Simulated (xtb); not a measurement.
Input for xtb:
```
$ xtb mol.xyz --gfn 0 --chrg -2 --uhf 1 --json

# file mol.xyz
4

C      0.00376299     0.16217920    -1.24958859
Cl    -0.00156201     0.00018286     0.61906895
H      0.88406358    -0.49140260    -1.51109367
H     -0.88008742    -0.48478128    -1.51554685
```

The charge of -2 is a formal setting: in the gas phase so small a dianion would lose an electron, and only the method's minimal basis holds it. What does this run give for the partial charges in atom order, total energy?


```yaml
partial_charges_in_atom_order: C1 -0.84, Cl2 -0.92, H3 -0.12, H4 -0.12
total_energy: -9.6960 Eh
```
